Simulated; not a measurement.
# Molecular dynamics of BFH$_{5}$N

input.yaml

```yaml
crystal:
  periodic: [false, false, false]
  atoms:
    - { symbol: B, position_ang: [0.040899, 0.35591, 0.07714] }
    - { symbol: H, position_ang: [-0.234672, -0.330795, 1.303982] }
    - { symbol: F, position_ang: [1.234073, -0.128823, -0.380517] }
    - { symbol: H, position_ang: [-0.977024, 0.153922, -0.570352] }
    - { symbol: "N", position_ang: [0.085585, 1.783169, 0.72333] }
    - { symbol: H, position_ang: [1.016431, 2.107746, 1.006882] }
    - { symbol: H, position_ang: [-0.465525, 2.536484, 0.303221] }
    - { symbol: H, position_ang: [-0.248469, 0.685087, 1.468614] }
basis:
  gaussian: { orbitals: def2-SVP }
hamiltonian:
  xc: pbe
  dispersion: d4
md:
  timestep: 0.5
  n_steps: 200
  ensemble: nve
  temperature: 300.0
  initial_velocities: maxwell_boltzmann
  seed: 10887
```

Launched with:

```bash
$ dft run input.yaml --threads 1 --pin off --max-ram 2048MiB --backend cpu --events-out ev --progress --plain --runs-dir out
```

It starts at the highest image of a converged band. Of that band: Neighbouring images differ by up to 1.2 eV, so the band resolves the path poorly. A vibrational analysis at the climbing image gives one clearly imaginary mode, 1222i cm⁻¹: a first-order saddle point.

Output, in part (step lines, the closing report, with atoms numbered from 0):

```
md step     0: t =     0.00 fs  T =   300.0 K  F+E_penalty+E_count = -4955.49037266 eV  E_kin = 0.232668 eV  conserved = -4955.25770466 eV  (24 SCF iters)
[... lines left out ...]
Total energy: -4955.87391266 eV, -182.1250070781 hartree
Atom 0 at     0.068297     0.334660     0.167443 Å, force    -0.860132    -3.565606    -1.785441 eV/Å
Atom 1 at    -0.256806    -0.443883     1.083757 Å, force    -0.102688     0.263033     0.143628 eV/Å
Atom 2 at     1.243462    -0.152357    -0.464596 Å, force     0.434765     1.172364     0.719834 eV/Å
Atom 3 at    -0.767913     0.376049    -0.785359 Å, force    -0.224530     0.296187     0.700334 eV/Å
Atom 4 at     0.038204     1.724801     0.797649 Å, force     2.149475     5.391092    -0.024332 eV/Å
Atom 5 at     0.926001     2.229879     1.130528 Å, force    -0.122624    -1.770267     0.619812 eV/Å
Atom 6 at    -0.003446     2.537578     0.079021 Å, force    -1.347913    -1.346874     0.490722 eV/Å
Atom 7 at    -0.619474     1.935333     1.587930 Å, force     0.073646    -0.439929    -0.864557 eV/Å
Dipole moment:    -0.098541     1.315595     0.606337 e Å
```

The steps, from the saved trajectory:

```json
{"time (fs)": "0", "T (K)": "300", "potential energy less start (eV)": "0.000", "conserved less start (meV/atom)": "0.00"}
{"time (fs)": "3", "T (K)": "164", "potential energy less start (eV)": "0.107", "conserved less start (meV/atom)": "0.17"}
{"time (fs)": "6", "T (K)": "158", "potential energy less start (eV)": "0.111", "conserved less start (meV/atom)": "0.11"}
{"time (fs)": "9", "T (K)": "296", "potential energy less start (eV)": "0.004", "conserved less start (meV/atom)": "0.10"}
{"time (fs)": "12", "T (K)": "603", "potential energy less start (eV)": "-0.234", "conserved less start (meV/atom)": "0.16"}
{"time (fs)": "15", "T (K)": "1251", "potential energy less start (eV)": "-0.738", "conserved less start (meV/atom)": "-0.08"}
{"time (fs)": "18", "T (K)": "1498", "potential energy less start (eV)": "-0.929", "conserved less start (meV/atom)": "-0.06"}
{"time (fs)": "21", "T (K)": "1385", "potential energy less start (eV)": "-0.841", "conserved less start (meV/atom)": "0.03"}
{"time (fs)": "24", "T (K)": "1271", "potential energy less start (eV)": "-0.753", "conserved less start (meV/atom)": "0.04"}
{"time (fs)": "27", "T (K)": "1237", "potential energy less start (eV)": "-0.727", "conserved less start (meV/atom)": "0.00"}
{"time (fs)": "30", "T (K)": "1029", "potential energy less start (eV)": "-0.565", "conserved less start (meV/atom)": "0.05"}
{"time (fs)": "33", "T (K)": "813", "potential energy less start (eV)": "-0.397", "conserved less start (meV/atom)": "0.05"}
{"time (fs)": "36", "T (K)": "793", "potential energy less start (eV)": "-0.382", "conserved less start (meV/atom)": "0.07"}
{"time (fs)": "39", "T (K)": "693", "potential energy less start (eV)": "-0.305", "conserved less start (meV/atom)": "-0.01"}
{"time (fs)": "42", "T (K)": "428", "potential energy less start (eV)": "-0.099", "conserved less start (meV/atom)": "0.12"}
{"time (fs)": "45", "T (K)": "402", "potential energy less start (eV)": "-0.078", "conserved less start (meV/atom)": "0.10"}
{"time (fs)": "48", "T (K)": "667", "potential energy less start (eV)": "-0.285", "conserved less start (meV/atom)": "-0.07"}
{"time (fs)": "51", "T (K)": "754", "potential energy less start (eV)": "-0.352", "conserved less start (meV/atom)": "0.08"}
{"time (fs)": "54", "T (K)": "854", "potential energy less start (eV)": "-0.430", "conserved less start (meV/atom)": "-0.12"}
{"time (fs)": "57", "T (K)": "752", "potential energy less start (eV)": "-0.350", "conserved less start (meV/atom)": "0.10"}
{"time (fs)": "60", "T (K)": "841", "potential energy less start (eV)": "-0.420", "conserved less start (meV/atom)": "0.00"}
{"time (fs)": "63", "T (K)": "869", "potential energy less start (eV)": "-0.442", "conserved less start (meV/atom)": "-0.05"}
{"time (fs)": "66", "T (K)": "700", "potential energy less start (eV)": "-0.309", "conserved less start (meV/atom)": "0.17"}
{"time (fs)": "69", "T (K)": "876", "potential energy less start (eV)": "-0.447", "conserved less start (meV/atom)": "-0.06"}
{"time (fs)": "72", "T (K)": "1049", "potential energy less start (eV)": "-0.581", "conserved less start (meV/atom)": "0.06"}
{"time (fs)": "75", "T (K)": "1094", "potential energy less start (eV)": "-0.617", "conserved less start (meV/atom)": "-0.09"}
{"time (fs)": "78", "T (K)": "836", "potential energy less start (eV)": "-0.416", "conserved less start (meV/atom)": "-0.01"}
{"time (fs)": "81", "T (K)": "684", "potential energy less start (eV)": "-0.296", "conserved less start (meV/atom)": "0.20"}
{"time (fs)": "84", "T (K)": "941", "potential energy less start (eV)": "-0.498", "conserved less start (meV/atom)": "-0.09"}
{"time (fs)": "87", "T (K)": "1027", "potential energy less start (eV)": "-0.564", "conserved less start (meV/atom)": "0.05"}
{"time (fs)": "90", "T (K)": "1111", "potential energy less start (eV)": "-0.628", "conserved less start (meV/atom)": "0.06"}
{"time (fs)": "93", "T (K)": "1244", "potential energy less start (eV)": "-0.733", "conserved less start (meV/atom)": "-0.06"}
{"time (fs)": "96", "T (K)": "1131", "potential energy less start (eV)": "-0.644", "conserved less start (meV/atom)": "0.03"}
{"time (fs)": "99", "T (K)": "854", "potential energy less start (eV)": "-0.429", "conserved less start (meV/atom)": "0.06"}
```

All steps were run. The conserved energy stayed within 0.22 meV per atom of its start (net change 0.12 meV per atom), so the integration is sound. The kinetic energy rose, since the run started high on the potential surface and went downhill. A run of 0.1 ps of so small a system gives no equilibrium averages. The orbitals stay closed-shell, which can raise the energy where a bond breaks towards radicals; this wasn't checked here.

Between its relaxed ends the band would form H2–H8 and break B1–H2, N5–H8. These pairs go: H2–H8 1.03 → 2.46 Å, B1–H2 1.43 → 1.25 Å, N5–H8 1.37 → 1.05 Å. In the last frame they stand as before the step (other bonds may differ from the relaxed reactants and products). It ends as one piece, BFH5N. Pairs count as bonded within 1.25 times the sum of covalent radii (0.12 Å more for H–H).

Last frame:

```xyz
8
Properties=species:S:1:pos:R:3
B 0.068 0.335 0.167
H -0.257 -0.444 1.084
F 1.244 -0.152 -0.465
H -0.768 0.376 -0.785
N 0.038 1.725 0.798
H 0.926 2.230 1.131
H -0.003 2.538 0.079
H -0.620 1.935 1.588
```

The run took 4.4 min on 1 thread of Arm Neoverse V1 (shared host), peak memory 0.11 GiB.
